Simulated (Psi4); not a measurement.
# A Psi4 job on BF2 (SMILES F[B]F)

Aim: the stability of the SCF solution of BF2.

Program for the calculation: Psi4 1.11.

## Step 1: The system as given

BF2: 3 atoms, total charge 0, spin state doublet. As SMILES, `F[B]F`. The shape is that of a PBE0-D4/def2-TZVP optimisation.

Bond lengths: F1–B2 1.306 Å, B2–F3 1.306 Å. Angles: F1–B2–F3 121.1°.

## Step 2: The run

bf2.xyz

```xyz
3
BF2
F      0.513100    -1.044300     0.160000
B      0.279000     0.240500     0.181300
F     -0.802900     0.738900    -0.354600
```

calc.py

```python
import psi4

psi4.set_memory('1600 MB')
psi4.set_num_threads(1)
psi4.set_output_file('run.log', False)

with open('bf2.xyz') as f:
    atoms = ''.join(f.readlines()[2:])
m = psi4.geometry('0 2\n' + atoms + '')

options = {'reference': 'uks', 'stability_analysis': 'follow', 'dft_pruning_scheme': 'robust', 'relativistic': 'x2c'}
psi4.set_options(options)

energy_value, wavefunction = psi4.energy('b1lyp/pcSseg-2', return_wfn=True)
print(f'total energy {energy_value:.8f} hartree = {energy_value * 27.211386:.5f} eV')
for k, v in sorted(psi4.core.scalar_variables().items()):
    print(f'{k:45s} {v:18.10f}')
```

Launch:

```bash
$ python calc.py
```

run.log:

```text
Remigio,

    h
    h
    h

    -----------------------------------------------------------------------

    Memory:     1.5 GiB
    Threads:    1
                ecpint, einsums, f̶o̶r̶t̶e̶, gauxc, gcp, g̶d̶m̶a̶, geometric, g̶p̶u̶_̶d̶f̶c̶c̶,
                i̶n̶t̶e̶g̶r̶a̶t̶o̶r̶x̶x̶, i̶p̶i̶, libefp, m̶d̶i̶, m̶p̶2̶d̶, m̶r̶c̶c̶, ooo,
                o̶p̶e̶n̶f̶e̶r̶m̶i̶o̶n̶p̶s̶i̶4̶, pcmsolver, p̶s̶i̶4̶f̶o̶c̶k̶c̶i̶, p̶s̶i̶x̶a̶s̶,
                p̶y̶e̶i̶n̶s̶u̶m̶s̶, r̶e̶s̶p̶, s̶i̶m̶i̶n̶t̶, s̶n̶s̶m̶p̶2̶,
                v̶2̶r̶d̶m̶_̶c̶a̶s̶s̶c̶f̶

Relativistic analytic gradients are not implemented yet, re-routing to finite differences.
```

On the terminal:

```text
Traceback (most recent call last):
  File "calc.py", line 14, in <module>
    energy_value, wavefunction = psi4.energy('b1lyp/pcSseg-2', return_wfn=True)
psi4.driver.p4util.exceptions.ValidationError: Stability analysis root following is only available for unrestricted Hartree--Fock, not present UKS
```

Run time: 1.5 s. Hardware: 1 thread of Intel Xeon Platinum 8259CL at 2.50GHz (Skylake/Cascade Lake), shared host; peak memory 0.14 GiB.

## Step 3: What went wrong

The program refused the input.

The telling line is `psi4.driver.p4util.exceptions.ValidationError: Stability analysis root following is only available for unrestricted Hartree--Fock, not present UKS`. The program turns down these settings as typed.
